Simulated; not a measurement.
# Interaction energy ladder

The pair of H₂S (SMILES S, atoms 1–3) and OCS (SMILES O=C=S, atoms 4–6), both closed shells, in one local arrangement (a lower one may exist), relaxed at PBE0-D4/def2-TZVP:

```xyz
6
angstrom
S -0.7103 -0.5985 -1.7389
H -0.3637 0.6961 -1.6836
H 0.5629 -0.9881 -1.9031
O 0.4382 1.3710 1.1178
C 0.1969 0.4077 1.7043
S -0.1240 -0.8880 2.5036
```

Program: an electronic-structure code. Basis: def2-TZVPPD, with def2-QZVPPD for the basis limit. Cores are frozen in the correlated methods. B3LYP uses VWN-RPA correlation. Extrapolation: Hartree–Fock as exp(−7.88 √X), correlation as X^−2.97. Interaction energies count from these two fragments, frozen as in the pair, with the counterpoise correction; negative means bound.

Task: What is the interaction energy by CCSD(T) at an estimated basis limit (MP2 extrapolated from triple and quadruple zeta, plus CCSD(T) − MP2 in triple zeta)? (An estimate is asked for; the value comes from the calculation.)

Result: Computed: -1.27 kcal/mol. Hartree–Fock alone gives 0.36 kcal/mol at the basis limit, so without correlation the pair would not bind at this distance. It counts from the two fragments frozen as in the pair.

The same quantity by other methods in triple zeta, and each one's difference from that estimate:
```tsv
method	E_int (kcal/mol)	difference
PBE-D4	-1.48	-0.20
revPBE-D4	-1.27	0.00
BLYP-D4	-1.26	0.01
r2SCAN-D4	-1.24	0.03
B97M-V	-1.19	0.09
PBE0-D4	-1.41	-0.14
B3LYP-D4	-1.39	-0.11
HSE06-D4	-1.41	-0.13
wB97X-V	-1.27	0.00
wB97M-V	-1.25	0.02
B2PLYP	-0.42	0.85
HF	0.36	1.63
MP2	-1.24	0.03
CCSD	-0.78	0.49
CCSD(T)	-1.03	0.24
```
Differences are method less estimate.

Task: Which atoms make the shortest contact between the fragments?

Result: H2 and O4, 2.99 Å apart.

Basis-set superposition shift (counterpoise-corrected less uncorrected): CCSD(T) 0.34; MP2 0.32; HF 0.05; PBE0-D4 0.04; wB97M-V 0.06 kcal/mol.

The T1 diagnostic stays at or below 0.021.

For scale, one of the runs: CCSD(T)/def2-TZVPPD, 213 basis functions, launched by `dft run in.yaml --threads 4 --pin off --events-out ev --progress --plain --max-ram 9574MiB`. Hardware: 4 CPU threads of an Arm Neoverse V1, shared host. Wall time 48 s; peak host memory 2.9 GiB.
